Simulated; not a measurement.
in.yaml

```yaml
crystal:
  periodic: [false, false, false]
  atoms:
    - {symbol: Si, position_ang: [0.000000, 0.000000, 1.936955]}
    - {symbol: Al, position_ang: [0.000000, 0.000000, -0.169045]}
    - {symbol: H, position_ang: [0.000000, 0.000000, -1.767911]}
basis:
  gaussian: {orbitals: 6-31G, point_charges: [{charge: 0.50, position_ang: [3.388, -0.672, -0.194]}]}
magnetization: {spin_polarized: false, initial_magnetization: 2}
correlation: {method: sc_nevpt2, electrons: outside_noble_gas, active_space: {window: {electrons: 4, orbitals: 4}, states: [{multiplicity: 3, weights: [1, 1]}], root: 2}}
```

```sh
$ dft run in.yaml --threads 1 --pin off --events-out ev --progress --plain --max-ram 2393MiB
```

Q: How does this run end?

A: Refused. The input was made wrong on purpose (root beyond the states), so the run isn't a sound calculation of what was asked.
```
Error: the active space averages no state 2, counted from zero
```

Cost: the calculation behind this (3 atoms in its input) lasted 0.03 s of wall time on one thread of Arm Neoverse V1. The host was shared, so the time is rough. The program was a development build.
